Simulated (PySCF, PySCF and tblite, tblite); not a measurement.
**C₅H₁₀: a scan of ring puckering**

How do energy and shieldings of C₅H₁₀ (`CC1CCC1`) change along ring puckering?

Programs: PySCF 2.14.0 with density-fitted response routines of our own, and tblite 0.8.0. All values are computed, except where a source is named. Atoms count from 0 throughout.

## 1. The molecule as given

15 atoms, charge 0, multiplicity 1; geometry from: force field or distance geometry start.

Bonds of the start (Å): C0–C1 1.50, C0–H5 1.10, C0–H6 1.10, C0–H7 1.10, C1–C2 1.57, C1–C4 1.54, C1–H8 1.10, C2–C3 1.54, C2–H10 1.09, C2–H9 1.10, C3–C4 1.53, C3–H11 1.10, C3–H12 1.09, C4–H13 1.10, C4–H14 1.09.

## 2. GFN2-xTB relaxation, start minimum

The job: settings as JSON, then the geometry in Å.

```
{"job": {"xc": "GFN2-xTB", "basis": "xTB", "kind": "relax"}, "charge": 0, "multiplicity": 1}
C     -1.784700     0.380400    -0.164900
C     -0.497300    -0.385300    -0.114800
C      0.434500    -0.117400     1.117600
C      1.622200    -0.262300     0.145900
C      0.667900     0.134100    -0.980700
H     -2.487900     0.035100     0.609200
H     -2.279700     0.246200    -1.138000
H     -1.627000     1.461300    -0.013800
H     -0.663800    -1.468100    -0.252000
H      0.327300     0.892400     1.541100
H      0.367700    -0.847100     1.922900
H      1.990200    -1.301300     0.077000
H      2.461200     0.403300     0.342000
H      0.650200     1.214900    -1.178900
H      0.815000    -0.378200    -1.934400
```

Command:

```bash
OMP_NUM_THREADS=1 python ens_run.py task.json out
```

This one command runs the whole study; its stages follow in the order run.

Standard output:

```text
step      E/eV     max force
  0    -429.58752    1.100
  1    -429.64072    0.550
  2    -429.66745    0.394
  3    -429.67935    0.182
  4    -429.68189    0.126
  5    -429.68297    0.081
  6    -429.68400    0.084
  7    -429.68514    0.084
  8    -429.68632    0.091
  9    -429.68746    0.084
 10    -429.68855    0.086
 11    -429.68966    0.085
 12    -429.69094    0.105
 13    -429.69257    0.120
 14    -429.69470    0.108
 15    -429.69719    0.132
 16    -429.69961    0.130
 17    -429.70186    0.114
 18    -429.70417    0.151
 19    -429.70652    0.160
 20    -429.70876    0.121
 21    -429.71062    0.094
 22    -429.71209    0.094
 23    -429.71342    0.090
 24    -429.71473    0.090
 25    -429.71567    0.061
 26    -429.71615    0.049
 27    -429.71651    0.050
 28    -429.71699    0.072
 29    -429.71755    0.081
 30    -429.71805    0.073
 31    -429.71843    0.036
 32    -429.71868    0.033
 33    -429.71884    0.036
 34    -429.71896    0.023
 35    -429.71902    0.016
 36    -429.71906    0.016
 37    -429.71910    0.019
 38    -429.71913    0.015
 39    -429.71915    0.007
 40    -429.71915    0.007
 41    -429.71916    0.005
 42    -429.71916    0.006
 43    -429.71916    0.003
 44    -429.71917    0.002
```

Relaxing gained 0.132 eV and moved the atoms by 0.23 Å on average (rms).

## 3. Relaxed scan, ring puckering

The job: settings as JSON, then the geometry in Å.

```
{"job": {"xc": "GFN2-xTB", "basis": "xTB", "coordinate": [["t", [1, 2, 3, 4], 1]], "kind": "drive"}, "charge": 0, "multiplicity": 1}
C     -1.746556     0.484128    -0.147503
C     -0.516137    -0.403086    -0.110668
C      0.407971    -0.253767     1.112729
C      1.615657    -0.127850     0.172280
C      0.658037     0.003326    -1.021342
H     -2.449110     0.193015     0.631154
H     -2.246122     0.402646    -1.111035
H     -1.470534     1.524877     0.009894
H     -0.809761    -1.442739    -0.270203
H      0.210362     0.657914     1.673418
H      0.426943    -1.094070     1.803748
H      2.218684    -1.032797     0.133889
H      2.270783     0.722297     0.351552
H      0.568496     1.026041    -1.382829
H      0.856873    -0.651946    -1.866996
```

Standard output:

```text
point  coordinate     E/eV
  0     15.700     -429.71420
  1     22.700     -429.67570
  2     29.000     -429.57829
  3     34.700     -429.40392
```

The highest point is number 3, 7.2 kcal/mol above the first.

## 4. Relaxed scan, ring puckering

job is that of step 3.

Standard output:

```text
point  coordinate     E/eV
  0      8.100     -429.71847
  1      0.100     -429.71362
  2     -7.900     -429.71095
  3    -15.500     -429.69856
  4    -22.400     -429.64808
  5    -28.500     -429.53300
  6    -34.100     -429.33649
```

The highest point is number 6, 8.8 kcal/mol above the first.

## 5. Shieldings, coordinate held at -34.1: PBE0/pcSseg-1

The job: settings as JSON, then the geometry in Å.

```
{"job": {"kind": "nmr", "xc": "PBE0", "basis": "pcSseg-1", "every": 1, "pop": false}, "charge": 0, "multiplicity": 1}
C     -1.482258     0.793396    -0.079543
C     -0.611198    -0.443370    -0.116969
C      0.412650    -0.623287     1.013541
C      1.327393     0.284994     0.186181
C      0.676082    -0.377391    -1.027747
H     -2.219892     0.697753     0.715786
H     -2.012183     0.898283    -1.024639
H     -0.915550     1.702475     0.093942
H     -1.254079    -1.311164    -0.303507
H      0.125791    -0.284359     2.011575
H      0.785178    -1.640545     1.065161
H      2.405660     0.158945     0.308262
H      1.081579     1.334075     0.281919
H      0.609117     0.197050    -1.951692
H      1.070539    -1.366168    -1.226939
```

Standard output:

```text
coarse grid: 11632 points
cycle   1  E = -196.1745701476  dE =  5.055e-01  |g| = 3.732e-01  |ddm| = 3.215e+00
cycle   2  E = -196.1614808872  dE =  1.309e-02  |g| = 4.506e-01  |ddm| = 7.366e-01
cycle   3  E = -196.2136883850  dE = -5.221e-02  |g| = 3.713e-02  |ddm| = 4.194e-01
cycle   4  E = -196.2139246606  dE = -2.363e-04  |g| = 1.547e-02  |ddm| = 4.391e-02
cycle   5  E = -196.2139763379  dE = -5.168e-05  |g| = 4.094e-03  |ddm| = 1.389e-02
cycle   6  E = -196.2139802381  dE = -3.900e-06  |g| = 4.160e-04  |ddm| = 3.544e-03
final grid: 109760 points
cycle   7  E = -196.2453709820  dE = -3.390e-05  |g| = 8.491e-03  |ddm| = 3.055e-02
cycle   8  E = -196.2453600883  dE =  1.089e-05  |g| = 1.085e-02  |ddm| = 1.673e-02
cycle   9  E = -196.2453895890  dE = -2.950e-05  |g| = 4.977e-04  |ddm| = 9.552e-03
cycle  10  E = -196.2453896373  dE = -4.829e-08  |g| = 1.724e-04  |ddm| = 5.191e-04
cycle  11  E = -196.2453896441  dE = -6.809e-09  |g| = 2.802e-05  |ddm| = 1.393e-04
cycle  12  E = -196.2453896442  dE = -1.676e-10  |g| = 6.001e-06  |ddm| = 3.165e-05
converged SCF energy = -196.2453896442

GIAO shielding tensors (ppm)
atom      isotropic    diamagn.    paramagn.     s11        s22        s33       span
  0 C      170.380     246.374     -75.994    154.954    169.083    187.102     32.147
  1 C      151.454     247.008     -95.554    136.245    158.256    159.861     23.616
  2 C      154.537     249.365     -94.828    137.774    160.075    165.761     27.987
  3 C      163.005     248.543     -85.538    141.003    169.301    178.710     37.707
  4 C      152.637     249.840     -97.203    134.167    159.889    163.856     29.690
  5 H       30.512      29.247       1.265     26.135     27.896     37.504     11.369
  6 H       30.487      29.297       1.191     26.080     27.927     37.454     11.374
  7 H       30.196      30.374      -0.178     25.476     30.392     34.720      9.244
  8 H       29.436      31.605      -2.169     23.731     28.760     35.817     12.086
  9 H       30.266      30.901      -0.635     26.131     27.249     37.418     11.288
 10 H       29.831      31.553      -1.721     26.819     27.952     34.724      7.905
 11 H       29.978      29.833       0.145     25.965     26.464     37.506     11.542
 12 H       29.520      31.347      -1.827     24.724     30.353     33.483      8.759
 13 H       30.257      31.058      -0.801     26.160     27.292     37.320     11.160
 14 H       29.858      31.677      -1.819     26.879     28.043     34.651      7.771
```

Run time: 9 s. Hardware: 1 thread of Arm Neoverse V2, shared host; peak memory 0.64 GiB.

In short: HOMO -8.16 eV, LUMO 1.59 eV; dipole 0.12 D.

## 6. Shieldings, coordinate held at -7.9: PBE0/pcSseg-1

The job: settings as JSON, then the geometry in Å.

```
{"job": {"kind": "nmr", "xc": "PBE0", "basis": "pcSseg-1", "every": 1, "pop": false}, "charge": 0, "multiplicity": 1}
C     -1.623846     0.625637    -0.121725
C     -0.560129    -0.458406    -0.126795
C      0.385363    -0.425364     1.089460
C      1.524521     0.070955     0.186211
C      0.640336    -0.165708    -1.047600
H     -2.352200     0.441132     0.665715
H     -2.146654     0.651089    -1.075993
H     -1.171953     1.600040     0.049424
H     -1.030531    -1.428533    -0.300811
H      0.086613     0.255481     1.884251
H      0.572923    -1.406453     1.520971
H      2.439307    -0.517233     0.224481
H      1.777682     1.117731     0.343026
H      0.515438     0.692399    -1.705298
H      0.950215    -1.021575    -1.643803
```

Standard output:

```text
coarse grid: 11632 points
cycle   1  E = -196.1814631136  dE =  4.630e-01  |g| = 3.824e-01  |ddm| = 3.281e+00
cycle   2  E = -196.1687192025  dE =  1.274e-02  |g| = 4.553e-01  |ddm| = 7.449e-01
cycle   3  E = -196.2225976022  dE = -5.388e-02  |g| = 3.572e-02  |ddm| = 4.230e-01
cycle   4  E = -196.2228177196  dE = -2.201e-04  |g| = 1.474e-02  |ddm| = 4.094e-02
cycle   5  E = -196.2228644280  dE = -4.671e-05  |g| = 4.132e-03  |ddm| = 1.340e-02
cycle   6  E = -196.2228684142  dE = -3.986e-06  |g| = 3.863e-04  |ddm| = 3.641e-03
final grid: 109760 points
cycle   7  E = -196.2555740349  dE = -3.963e-05  |g| = 8.658e-03  |ddm| = 2.967e-02
cycle   8  E = -196.2555639242  dE =  1.011e-05  |g| = 1.081e-02  |ddm| = 1.682e-02
cycle   9  E = -196.2555935869  dE = -2.966e-05  |g| = 4.954e-04  |ddm| = 9.435e-03
cycle  10  E = -196.2555936347  dE = -4.783e-08  |g| = 1.727e-04  |ddm| = 5.102e-04
cycle  11  E = -196.2555936415  dE = -6.806e-09  |g| = 3.193e-05  |ddm| = 1.426e-04
cycle  12  E = -196.2555936417  dE = -2.355e-10  |g| = 4.981e-06  |ddm| = 4.097e-05
converged SCF energy = -196.2555936417

GIAO shielding tensors (ppm)
atom      isotropic    diamagn.    paramagn.     s11        s22        s33       span
  0 C      161.830     246.564     -84.735    145.909    156.641    182.939     37.031
  1 C      157.454     247.849     -90.395    149.689    153.244    169.429     19.740
  2 C      159.240     248.895     -89.655    141.456    155.983    180.281     38.825
  3 C      170.472     249.173     -78.702    160.335    164.186    186.894     26.559
  4 C      159.238     248.920     -89.681    141.456    155.965    180.293     38.837
  5 H       30.577      29.471       1.106     26.459     28.004     37.267     10.808
  6 H       30.574      29.462       1.112     26.454     28.000     37.268     10.814
  7 H       30.584      30.612      -0.028     27.195     29.696     34.861      7.665
  8 H       29.460      31.857      -2.397     24.991     28.879     34.509      9.518
  9 H       30.242      31.055      -0.813     27.144     28.110     35.471      8.326
 10 H       29.371      30.803      -1.431     26.415     27.196     34.504      8.089
 11 H       29.775      29.800      -0.025     26.598     26.740     35.987      9.389
 12 H       29.610      30.381      -0.771     26.513     27.239     35.078      8.565
 13 H       30.240      31.051      -0.811     27.147     28.105     35.468      8.321
 14 H       29.371      30.796      -1.425     26.416     27.192     34.505      8.089
```

Run time: 8.8 s. Hardware: 1 thread of Arm Neoverse V2, shared host; peak memory 0.68 GiB.

This run: HOMO -8.25 eV, LUMO 1.48 eV; dipole 0.09 D.

## 7. Shieldings, coordinate held at 22.7: PBE0/pcSseg-1

The job: settings as JSON, then the geometry in Å.

```
{"job": {"kind": "nmr", "xc": "PBE0", "basis": "pcSseg-1", "every": 1, "pop": false}, "charge": 0, "multiplicity": 1}
C     -1.797359     0.389504    -0.168132
C     -0.485853    -0.369926    -0.104742
C      0.429392    -0.133376     1.108696
C      1.626788    -0.253658     0.157742
C      0.680262     0.121233    -0.989520
H     -2.479129     0.038207     0.604311
H     -2.273051     0.248970    -1.137007
H     -1.628618     1.454337    -0.019130
H     -0.660492    -1.436367    -0.255926
H      0.321405     0.876638     1.497256
H      0.367743    -0.844554     1.930636
H      1.980518    -1.278743     0.075412
H      2.473671     0.406155     0.338338
H      0.635765     1.196868    -1.143998
H      0.828635    -0.376509    -1.946325
```

Standard output:

```text
coarse grid: 11632 points
cycle   1  E = -196.1833710300  dE =  4.796e-01  |g| = 3.814e-01  |ddm| = 3.235e+00
cycle   2  E = -196.1720454322  dE =  1.133e-02  |g| = 4.486e-01  |ddm| = 7.458e-01
cycle   3  E = -196.2244070418  dE = -5.236e-02  |g| = 3.537e-02  |ddm| = 4.219e-01
cycle   4  E = -196.2246173659  dE = -2.103e-04  |g| = 1.617e-02  |ddm| = 4.197e-02
cycle   5  E = -196.2246753884  dE = -5.802e-05  |g| = 3.577e-03  |ddm| = 1.399e-02
cycle   6  E = -196.2246783614  dE = -2.973e-06  |g| = 3.389e-04  |ddm| = 3.269e-03
final grid: 109760 points
cycle   7  E = -196.2571110452  dE = -3.532e-05  |g| = 8.520e-03  |ddm| = 2.752e-02
cycle   8  E = -196.2571019351  dE =  9.110e-06  |g| = 1.050e-02  |ddm| = 1.645e-02
cycle   9  E = -196.2571299727  dE = -2.804e-05  |g| = 5.370e-04  |ddm| = 9.326e-03
cycle  10  E = -196.2571300315  dE = -5.877e-08  |g| = 1.675e-04  |ddm| = 5.325e-04
cycle  11  E = -196.2571300379  dE = -6.465e-09  |g| = 2.653e-05  |ddm| = 1.389e-04
cycle  12  E = -196.2571300381  dE = -1.600e-10  |g| = 4.030e-06  |ddm| = 3.517e-05
converged SCF energy = -196.2571300381

GIAO shielding tensors (ppm)
atom      isotropic    diamagn.    paramagn.     s11        s22        s33       span
  0 C      162.317     245.178     -82.860    144.461    155.544    186.948     42.487
  1 C      151.789     248.378     -96.589    136.301    157.829    161.237     24.936
  2 C      154.754     249.016     -94.261    142.513    148.212    173.538     31.025
  3 C      166.645     250.351     -83.706    155.084    170.429    174.421     19.337
  4 C      154.474     249.099     -94.626    142.198    147.853    173.371     31.173
  5 H       30.489      28.997       1.493     26.355     27.879     37.234     10.878
  6 H       30.489      28.999       1.490     26.352     27.882     37.232     10.881
  7 H       30.918      30.063       0.854     27.246     29.945     35.561      8.315
  8 H       29.491      32.257      -2.766     25.953     29.454     33.065      7.113
  9 H       30.265      31.624      -1.359     27.826     28.993     33.976      6.150
 10 H       29.759      30.801      -1.042     26.222     26.787     36.268     10.046
 11 H       29.940      30.857      -0.917     27.149     27.379     35.294      8.145
 12 H       30.027      29.989       0.039     25.965     26.810     37.307     11.342
 13 H       30.263      31.630      -1.367     27.834     28.981     33.974      6.139
 14 H       29.747      30.811      -1.064     26.217     26.792     36.232     10.015
```

It took 8.7 s on 1 thread of Arm Neoverse V2, shared host; peak memory 0.68 GiB.

Key values: HOMO -8.33 eV, LUMO 1.61 eV; dipole 0.11 D.

## 8. Shieldings, coordinate held at -22.4: PBE0/pcSseg-1

The job: settings as JSON, then the geometry in Å.

```
{"job": {"kind": "nmr", "xc": "PBE0", "basis": "pcSseg-1", "every": 1, "pop": false}, "charge": 0, "multiplicity": 1}
C     -1.524255     0.722779    -0.101136
C     -0.592031    -0.474131    -0.131436
C      0.388032    -0.542621     1.053037
C      1.410106     0.205850     0.187906
C      0.642550    -0.290936    -1.043926
H     -2.260242     0.607610     0.692367
H     -2.051938     0.814653    -1.048548
H     -0.972808     1.642404     0.073953
H     -1.174759    -1.381740    -0.311291
H      0.072035    -0.062350     1.978126
H      0.702897    -1.561374     1.264892
H      2.451089    -0.102813     0.276901
H      1.347981     1.284014     0.309216
H      0.536264     0.401207    -1.878173
H      1.025290    -1.241254    -1.407472
```

Standard output:

```text
coarse grid: 11632 points
cycle   1  E = -196.1817442365  dE =  4.831e-01  |g| = 3.801e-01  |ddm| = 3.227e+00
cycle   2  E = -196.1681052379  dE =  1.364e-02  |g| = 4.581e-01  |ddm| = 7.459e-01
cycle   3  E = -196.2223198142  dE = -5.421e-02  |g| = 3.593e-02  |ddm| = 4.260e-01
cycle   4  E = -196.2225419577  dE = -2.221e-04  |g| = 1.476e-02  |ddm| = 4.296e-02
cycle   5  E = -196.2225885465  dE = -4.659e-05  |g| = 4.158e-03  |ddm| = 1.346e-02
cycle   6  E = -196.2225925809  dE = -4.034e-06  |g| = 3.855e-04  |ddm| = 3.663e-03
final grid: 109760 points
cycle   7  E = -196.2553393167  dE = -4.283e-05  |g| = 8.636e-03  |ddm| = 3.524e-02
cycle   8  E = -196.2553290567  dE =  1.026e-05  |g| = 1.083e-02  |ddm| = 1.679e-02
cycle   9  E = -196.2553587091  dE = -2.965e-05  |g| = 5.328e-04  |ddm| = 9.505e-03
cycle  10  E = -196.2553587648  dE = -5.572e-08  |g| = 1.789e-04  |ddm| = 6.195e-04
cycle  11  E = -196.2553587720  dE = -7.184e-09  |g| = 3.972e-05  |ddm| = 1.545e-04
cycle  12  E = -196.2553587723  dE = -3.602e-10  |g| = 6.238e-06  |ddm| = 4.810e-05
converged SCF energy = -196.2553587723

GIAO shielding tensors (ppm)
atom      isotropic    diamagn.    paramagn.     s11        s22        s33       span
  0 C      166.363     246.851     -80.488    148.150    166.268    184.672     36.522
  1 C      154.498     247.461     -92.963    143.048    156.587    163.858     20.810
  2 C      157.285     249.011     -91.726    140.205    160.409    171.240     31.035
  3 C      165.730     248.990     -83.260    149.519    164.842    182.828     33.309
  4 C      156.913     249.123     -92.210    139.643    159.995    171.101     31.457
  5 H       30.575      29.490       1.085     26.354     27.973     37.398     11.044
  6 H       30.572      29.493       1.080     26.348     27.976     37.394     11.046
  7 H       30.327      30.582      -0.255     26.271     30.049     34.660      8.389
  8 H       29.531      31.745      -2.215     24.339     28.799     35.454     11.115
  9 H       30.331      30.945      -0.614     26.709     27.590     36.694      9.985
 10 H       29.527      31.157      -1.630     26.833     27.268     34.480      7.647
 11 H       29.887      29.845       0.042     26.285     26.557     36.819     10.535
 12 H       29.518      30.918      -1.400     25.892     28.502     34.160      8.268
 13 H       30.321      30.958      -0.637     26.710     27.588     36.665      9.955
 14 H       29.525      31.173      -1.649     26.833     27.281     34.460      7.626
```

Run time: 8.8 s. Hardware: 1 thread of Arm Neoverse V2, shared host; peak memory 0.68 GiB.

Key values: HOMO -8.31 eV, LUMO 1.54 eV; dipole 0.08 D.

## 9. Shieldings, coordinate held at 8.1: PBE0/pcSseg-1

The job: settings as JSON, then the geometry in Å.

```
{"job": {"kind": "nmr", "xc": "PBE0", "basis": "pcSseg-1", "every": 1, "pop": false}, "charge": 0, "multiplicity": 1}
C     -1.731158     0.505435    -0.145588
C     -0.520228    -0.408393    -0.112952
C      0.405573    -0.275059     1.111571
C      1.610561    -0.099509     0.174653
C      0.657070    -0.018861    -1.027175
H     -2.437389     0.227835     0.634491
H     -2.235161     0.436261    -1.107723
H     -1.432102     1.539511     0.012714
H     -0.838415    -1.440611    -0.273979
H      0.190950     0.610717     1.706957
H      0.443794    -1.139780     1.771182
H      2.262140    -0.970628     0.145904
H      2.219318     0.785101     0.350963
H      0.560195     0.986945    -1.432128
H      0.868062    -0.706577    -1.843750
```

Standard output:

```text
coarse grid: 11632 points
cycle   1  E = -196.1821814891  dE =  4.615e-01  |g| = 3.825e-01  |ddm| = 3.284e+00
cycle   2  E = -196.1704812134  dE =  1.170e-02  |g| = 4.507e-01  |ddm| = 7.457e-01
cycle   3  E = -196.2234267629  dE = -5.295e-02  |g| = 3.568e-02  |ddm| = 4.228e-01
cycle   4  E = -196.2236444518  dE = -2.177e-04  |g| = 1.540e-02  |ddm| = 4.033e-02
cycle   5  E = -196.2236963198  dE = -5.187e-05  |g| = 3.883e-03  |ddm| = 1.363e-02
cycle   6  E = -196.2236998318  dE = -3.512e-06  |g| = 3.657e-04  |ddm| = 3.446e-03
final grid: 109760 points
cycle   7  E = -196.2561961396  dE = -3.390e-05  |g| = 8.592e-03  |ddm| = 2.858e-02
cycle   8  E = -196.2561867846  dE =  9.355e-06  |g| = 1.060e-02  |ddm| = 1.660e-02
cycle   9  E = -196.2562154066  dE = -2.862e-05  |g| = 5.190e-04  |ddm| = 9.298e-03
cycle  10  E = -196.2562154605  dE = -5.390e-08  |g| = 1.682e-04  |ddm| = 5.115e-04
cycle  11  E = -196.2562154670  dE = -6.504e-09  |g| = 2.706e-05  |ddm| = 1.341e-04
cycle  12  E = -196.2562154672  dE = -1.672e-10  |g| = 4.007e-06  |ddm| = 3.491e-05
converged SCF energy = -196.2562154672

GIAO shielding tensors (ppm)
atom      isotropic    diamagn.    paramagn.     s11        s22        s33       span
  0 C      160.962     245.879     -84.917    147.198    151.131    184.557     37.359
  1 C      156.773     248.162     -91.388    145.371    156.692    168.256     22.885
  2 C      157.937     248.831     -90.894    142.598    149.701    181.513     38.915
  3 C      170.925     249.736     -78.811    160.571    167.945    184.259     23.688
  4 C      157.952     248.859     -90.907    142.606    149.747    181.502     38.895
  5 H       30.550      29.275       1.275     26.424     27.966     37.260     10.835
  6 H       30.547      29.267       1.280     26.423     27.959     37.260     10.837
  7 H       30.821      30.355       0.466     27.436     29.839     35.189      7.753
  8 H       29.321      31.964      -2.643     25.668     28.867     33.427      7.759
  9 H       30.108      31.280      -1.173     27.252     28.816     34.255      7.003
 10 H       29.495      30.685      -1.191     26.325     26.989     35.170      8.845
 11 H       29.746      30.199      -0.453     26.732     27.161     35.345      8.613
 12 H       29.863      29.976      -0.113     26.353     26.951     36.283      9.930
 13 H       30.110      31.287      -1.177     27.253     28.820     34.256      7.003
 14 H       29.497      30.689      -1.192     26.331     26.988     35.172      8.842
```

Wall time 8.8 s (1 thread of Arm Neoverse V2, shared host); peak memory 0.68 GiB.

In short: HOMO -8.25 eV, LUMO 1.50 eV; dipole 0.11 D.

(Part 1 of 4 ends here.)
